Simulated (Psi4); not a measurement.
**MP2/6-31G(d) (spherical functions) run of C3H7N (cyclopropylamine)**

Aim: the energy change on altering one bond length of C3H7N (cyclopropylamine) at MP2/6-31G* (spherical functions), from 2 runs. 

Program for the calculation: Psi4 1.11.

## 1. Starting point

C3H7N: 11 atoms, total charge 0, spin state singlet. SMILES: `NC1CC1`. The shape is that of a PBE0-D4/def2-TZVP optimisation. This is one conformer, not always the lowest.

Bond lengths: N1–C2 1.432 Å, C2–C3 1.495 Å, C2–C4 1.495 Å, C3–C4 1.500 Å, N1–H5 1.012 Å, N1–H6 1.012 Å, C2–H7 1.090 Å, C3–H8 1.083 Å, C3–H9 1.083 Å, C4–H10 1.083 Å, C4–H11 1.083 Å. Some angles: N1–C2–C3 116.9°, N1–C2–C4 116.9°, C3–C2–C4 60.2°, C2–C3–C4 59.9°, C2–C4–C3 59.9°, N1–C2–H7 118.3°, C3–C2–H7 115.8°, C4–C2–H7 115.8°, C2–N1–H5 111.1°, C2–N1–H6 111.1°.

## 2. A single-point energy at MP2/6-31G(d) (spherical functions)

File c3h7n.dat:

```
memory 2200 MB

molecule m {
  0 1
  N     -2.15676332     1.74346132    -0.83017558
  C      0.30948045     0.92551227    -0.07118598
  C      0.43539290    -1.20146897     1.78492191
  C      1.12472719    -1.64071691    -0.92844134
  H     -2.10976583     2.55317117    -2.56288436
  H     -2.86136661     3.03223564     0.39568975
  H      1.80438609     2.33555031     0.08033226
  H      1.92912691    -1.18544410     3.18299799
  H     -1.35619975    -1.95305085     2.42536899
  H      3.09416197    -1.92782300    -1.40281929
  H     -0.21318000    -2.68138909    -2.07380435
  units bohr
  symmetry c1
}

set globals {
  reference       rhf
  puream          true
  e_convergence   1e-09
  d_convergence   1e-08
  scf_type        pk
  num_frozen_docc 4
  mp2_type        conv
}

result, w = energy('mp2/6-31G*', return_wfn=True)
print_variables()
```

Run with:

```
$ psi4 c3h7n.dat c3h7n.out -n 1
```

c3h7n.out:

```text
[...]
  Running in c1 symmetry.
[...]
  Nuclear repulsion =  125.756685795976182
[...]
  Multiplicity = 1
[...]
  Nalpha       = 16
  Nbeta        = 16
[...]
    Number of basis functions: 70
[...]
   @RHF iter   1:  -171.97660432911195   -3.31104e-01   6.00530e-03 ADIIS/DIIS
[...]
   @RHF iter  11:  -172.08096773054172   -8.92442e-12   7.16046e-09 DIIS
[...]
    Orbital Energies [Eh]
    ---------------------
    Doubly Occupied:
       1A    -15.537022     2A    -11.246587     3A    -11.212014
       4A    -11.211362     5A     -1.199446     6A     -1.085982
       7A     -0.816265     8A     -0.786673     9A     -0.679329
      10A     -0.643571    11A     -0.620040    12A     -0.544999
      13A     -0.506101    14A     -0.440206    15A     -0.405536
      16A     -0.376931
[...]
  @RHF Final Energy:  -172.08096773054172
   => Energetics <=
    Nuclear Repulsion Energy =            125.7566857959761819
    One-Electron Energy =                -481.0511802727728536
    Two-Electron Energy =                 183.2135267462549564
    Total Energy =                       -172.0809677305417154
[...]
 Multipole Moments:
 ------------------------------------------------------------------------------------
     Multipole            Electronic (a.u.)      Nuclear  (a.u.)        Total (a.u.)
 ------------------------------------------------------------------------------------
 L = 1.  Multiply by 2.5417464519 to convert [e a0] to [Debye]
 Dipole X            :         -0.3612278            0.6006128            0.2393849
 Dipole Y            :          0.5114677           -0.0133581            0.4981096
 Dipole Z            :         -0.1745550            0.1547144           -0.0198405
 Magnitude           :                                                    0.5530027
[...]
	SCS-MP2 Total Energy (a.u.)        :  -172.62044139145570
	SOS-MP2 Total Energy (a.u.)        :  -172.57531806067777
	SCSN-MP2 Total Energy (a.u.)       :  -172.31921891704911
[...]
	SOS-PI-MP2 Total Energy (a.u.)     :  -172.65770978236711
[...]
	MP2 Total Energy (a.u.)            :  -172.62829633132219
[...]
```

Wall time 2.5 s (1 thread of Intel Xeon 6975P-C (Granite Rapids), shared host); peak memory 0.29 GiB.

## 3. The distorted shape

File c3h7n.xyz:

```xyz
11
C3H7N
N     -1.259998     0.810650    -0.451340
C      0.045082     0.377810    -0.049700
C      0.111712    -0.747740     0.932510
C      0.476492    -0.980180    -0.503340
H     -1.235128     1.239130    -1.368250
H     -1.632858     1.492640     0.197360
H      0.954840     1.235920     0.042510
H      0.902162    -0.739260     1.672340
H     -0.836358    -1.145460     1.271420
H      1.518672    -1.132110    -0.754370
H     -0.231498    -1.530880    -1.109440
```

File job.py:

```python
import psi4

psi4.set_memory('2200 MB')
psi4.set_num_threads(1)
psi4.core.set_output_file('run.log', False)

with open('c3h7n.xyz') as f:
    atoms = ''.join(f.readlines()[2:])
molecule = psi4.geometry('0 1\n' + atoms + 'symmetry c1')

psi4.set_options({
    'puream': True,
    'e_convergence': 1e-09,
    'd_convergence': 1e-08,
    'scf_type': 'pk',
    'num_frozen_docc': 4,
    'mp2_type': 'conv',
})

E, wfn = psi4.energy("mp2/6-31G*", return_wfn=True)
print('E =', round(E, 9))
```

Run with:

```
$ python job.py
```

run.log:

```text
[...]
  Running in c1 symmetry.
[...]
  Nuclear repulsion =  125.069417887329024
[...]
  Multiplicity = 1
[...]
  Nalpha       = 16
  Nbeta        = 16
[...]
    Number of basis functions: 70
[...]
   @RHF iter   1:  -171.95911991626514   -4.10856e-01   6.06582e-03 ADIIS/DIIS
[...]
   @RHF iter  11:  -172.06650921349208   -3.86535e-12   5.37498e-09 DIIS
[...]
    Orbital Energies [Eh]
    ---------------------
    Doubly Occupied:
       1A    -15.541353     2A    -11.265474     3A    -11.214443
       4A    -11.213790     5A     -1.200362     6A     -1.088119
       7A     -0.818099     8A     -0.771549     9A     -0.669658
      10A     -0.646467    11A     -0.617910    12A     -0.532109
      13A     -0.507609    14A     -0.441923    15A     -0.408101
      16A     -0.372514
[...]
  @RHF Final Energy:  -172.06650921349208
   => Energetics <=
    Nuclear Repulsion Energy =            125.0694178873290241
    One-Electron Energy =                -479.6528946700885285
    Two-Electron Energy =                 182.5169675692673934
    Total Energy =                       -172.0665092134920826
[...]
 Multipole Moments:
 ------------------------------------------------------------------------------------
     Multipole            Electronic (a.u.)      Nuclear  (a.u.)        Total (a.u.)
 ------------------------------------------------------------------------------------
 L = 1.  Multiply by 2.5417464519 to convert [e a0] to [Debye]
 Dipole X            :         -0.5292138            0.6981280            0.1689142
 Dipole Y            :          0.3511237            0.0786211            0.4297448
 Dipole Z            :         -0.1912751            0.1645984           -0.0266766
 Magnitude           :                                                    0.4625195
[...]
	SCS-MP2 Total Energy (a.u.)        :  -172.60892008041168
	SOS-MP2 Total Energy (a.u.)        :  -172.56369514959215
	SCSN-MP2 Total Energy (a.u.)       :  -172.30529684821923
[...]
	SOS-PI-MP2 Total Energy (a.u.)     :  -172.64655947227550
[...]
	MP2 Total Energy (a.u.)            :  -172.61650561936742
[...]
```

The script printed:

```text
E = -172.616505619
```

Wall time 2.5 s (1 thread of Intel Xeon 6975P-C (Granite Rapids), shared host); peak memory 0.29 GiB.

## 4. Outcome

At MP2/6-31G* (spherical functions), 4 core orbitals frozen:

| quantity | value |
| --- | --- |
| first shape: total energy | -172.62830 Eh |
| first shape: HOMO energy (Hartree–Fock orbitals) | -10.26 eV |
| first shape: LUMO energy (Hartree–Fock orbitals) | 6.44 eV |
| first shape: HOMO–LUMO gap (Hartree–Fock orbitals) | 16.70 eV |
| first shape: correlation energy (4 core orbitals frozen) | -547.3 mEh |
| distorted shape: total energy | -172.61651 Eh |
| distorted shape: HOMO energy (Hartree–Fock orbitals) | -10.14 eV |
| distorted shape: LUMO energy (Hartree–Fock orbitals) | 6.20 eV |
| distorted shape: HOMO–LUMO gap (Hartree–Fock orbitals) | 16.34 eV |
| distorted shape: correlation energy (4 core orbitals frozen) | -550.0 mEh |
| energy change with the C2–H7 bond stretched from 1.090 to 1.254 Å | 0.321 eV |

What this shows: With the C2–H7 bond stretched from 1.090 to 1.254 Å the energy rises by 0.32 eV (31.0 kJ/mol). The first shape isn't relaxed at this level, so the change isn't measured from a minimum.
